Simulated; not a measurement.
Relaxation of C2H (intended: SMILES [C]#C; all coordinates scaled by 1.25). Method: frozen-core CCSD(T)/def2-TZVP, unrestricted as run.

Input:
```yaml
crystal:
  periodic: [false, false, false]
  atoms:
    - { symbol: C, position_ang: [1.4308, 0.095, 0.0296] }
    - { symbol: C, position_ang: [-0.0571, 0.0174, 0.0005] }
    - { symbol: H, position_ang: [-1.3736, -0.1125, -0.0301] }
basis:
  gaussian: { orbitals: def2-TZVP }
correlation:
  method: ccsd_t
scf:
  omitted_lower_state_checks: [cluster_reference, increment]
magnetization:
  spin_polarized: true
  initial_magnetization: 1
relax:
  f_tol: 0.004
  max_steps: 150
  escape_saddle: false
```

Output:

```
[...]
2 core orbitals not correlated
reference -2072.60860531 eV, -76.1669613807 hartree; 5, 4 occupied and 61, 62 virtual orbitals, 497 factors
densities: 0.34 GiB planned
second order -6.60971288 eV of doubles, -0.00000000 eV of singles
coupled cluster: 0.25 GiB planned
cycle   1  -6.98577186 eV  change   -3.8e-1 eV  update   7.7e-2  0.13 s
cycle   2  -7.26280112 eV  change   -2.8e-1 eV  update   3.5e-2  0.11 s
cycle   3  -7.34091977 eV  change   -7.8e-2 eV  update   2.8e-2  0.12 s
cycle   4  -7.36462906 eV  change   -2.4e-2 eV  update   2.1e-2  0.11 s
cycle   5  -7.36776742 eV  change   -3.1e-3 eV  update   2.0e-2  0.12 s
cycle   6  -7.38130566 eV  change   -1.4e-2 eV  update   1.9e-2  0.12 s
cycle   7  -7.38289710 eV  change   -1.6e-3 eV  update   1.9e-2  0.12 s
cycle   8  -7.38600271 eV  change   -3.1e-3 eV  update   1.9e-2  0.13 s
cycle   9  -7.38967747 eV  change   -3.7e-3 eV  update   1.9e-2  0.11 s
cycle  10  -7.40317550 eV  change   -1.3e-2 eV  update   1.9e-2  0.11 s
cycle  11  -7.29771638 eV  change    1.1e-1 eV  update   1.9e-2  0.10 s
cycle  12  -7.44367105 eV  change   -1.5e-1 eV  update   1.9e-2  0.11 s
cycle  13  -7.32481851 eV  change    1.2e-1 eV  update   1.7e-1  0.11 s
cycle  14  -7.30979422 eV  change    1.5e-2 eV  update   2.0e-2  0.11 s
cycle  15  -7.27756380 eV  change    3.2e-2 eV  update   2.0e-2  0.11 s
cycle  16  -7.22996628 eV  change    4.8e-2 eV  update   2.0e-2  0.12 s
cycle  17  -7.19201730 eV  change    3.8e-2 eV  update   1.7e-2  0.10 s
cycle  18  -7.18503258 eV  change    7.0e-3 eV  update   1.3e-2  0.10 s
cycle  19  -7.17768094 eV  change    7.4e-3 eV  update   7.7e-3  0.10 s
cycle  20  -7.17469943 eV  change    3.0e-3 eV  update   8.2e-3  0.10 s
cycle  21  -7.17606405 eV  change   -1.4e-3 eV  update   1.1e-3  0.10 s
cycle  22  -7.17804155 eV  change   -2.0e-3 eV  update   1.3e-3  0.10 s
cycle  23  -7.17884973 eV  change   -8.1e-4 eV  update   6.8e-4  0.10 s
cycle  24  -7.17890237 eV  change   -5.3e-5 eV  update   7.2e-5  0.11 s
cycle  25  -7.17883466 eV  change    6.8e-5 eV  update   6.3e-5  0.11 s
cycle  26  -7.17885320 eV  change   -1.9e-5 eV  update   1.3e-5  0.11 s
cycle  27  -7.17885311 eV  change    9.1e-8 eV  update   2.1e-6  0.11 s
cycle  28  -7.17885066 eV  change    2.5e-6 eV  update   9.2e-7  0.12 s
cycle  29  -7.17885098 eV  change   -3.2e-7 eV  update   4.2e-7  0.16 s
cycle  30  -7.17885063 eV  change    3.4e-7 eV  update   1.6e-7  0.18 s
cycle  31  -7.17885066 eV  change   -3.0e-8 eV  update   8.9e-8  0.19 s
cycle  32  -7.17885066 eV  change    6.6e-9 eV  update   5.5e-8  0.20 s
cycle  33  -7.17885065 eV  change    4.1e-9 eV  update   4.3e-8  0.18 s
cycle  34  -7.17885064 eV  change    9.6e-9 eV  update   3.0e-8  0.14 s
cycle  35  -7.17885062 eV  change    1.9e-8 eV  update   2.8e-8  0.12 s
cycle  36  -7.17885061 eV  change    1.0e-8 eV  update   2.2e-8  0.12 s
cycle  37  -7.17885061 eV  change    4.0e-9 eV  update   2.1e-8  0.12 s
cycle  38  -7.17885061 eV  change    3.7e-9 eV  update   1.9e-8  0.12 s
perturbative tasks: 0 of 3264
perturbative tasks: 164 of 3264
perturbative tasks: 328 of 3264
perturbative tasks: 492 of 3264
perturbative tasks: 656 of 3264
perturbative tasks: 820 of 3264
perturbative tasks: 984 of 3264
perturbative tasks: 1148 of 3264
perturbative tasks: 1312 of 3264
perturbative tasks: 1476 of 3264
perturbative tasks: 1640 of 3264
perturbative tasks: 1804 of 3264
perturbative tasks: 1968 of 3264
perturbative tasks: 2132 of 3264
perturbative tasks: 2296 of 3264
perturbative tasks: 2460 of 3264
perturbative tasks: 2624 of 3264
perturbative tasks: 2788 of 3264
perturbative tasks: 2952 of 3264
perturbative tasks: 3116 of 3264
perturbative correction -0.31070891 eV, -0.0114183419 hartree
the calculation of the forces begins
densities: 0.47 GiB planned
the multipliers restart with 30 DIIS vectors
WARN: the results are in doubt because the forces depend on a large response of the orbitals (multiplier 0.031) and may be wrong
relax step  73: F+E_penalty+E_count = -2080.09816483 eV  Δ(F+E_penalty+E_count) = +6.509e-1 eV  max|allowed force component| = 5.790e0 eV/Å  Δτ_max = 0.0000 Å  (38 SCF iters, rejected (line search))
Unfinished report: …
this run last wrote the structure of step 51 to last_step.txt
Error: geometry relaxation stalled after 73 steps at max|allowed force component| = 9.24e-1 eV/Å: a line search along the steepest descent rejected every trial down to a displacement of 9.8e-6 Å, where the energy changed by +6.51e-1 eV against the -1.90e-5 eV the forces predict — the energy disagrees with the forces at that scale, which further steps cannot mend; in a Gaussian basis set `accuracy: high`, else tighten `scf.convergence` (under a hybrid functional on plane waves `scf.exx.energy_threshold` too), narrow the smearing (`scf.occupations.width`), refine the k-mesh (`kpoints`) and, where the input allows it, the basis (`basis.ecutwfc`)
```

Convergence was not reached. Cause: geometry relaxation stalled after 73 steps at max|allowed force component| = 9.24e-1 eV/Å: a line search along the steepest descent rejected every trial down to a displacement of 9.8e-6 Å, where the energy changed by +6.51e-1 eV against the -1.90e-5 eV the forces predict. The jump comes from the coupled-cluster equations landing on different solutions at nearly the same geometry: the reference energy is -2072.609 eV at both points, but the CCSD correlation energy is -7.67 eV at the last accepted structure and -7.18 eV at the rejected trial. The accepted solution has a T1 diagnostic of 0.27, so its CCSD(T) energy and forces are not to be trusted.
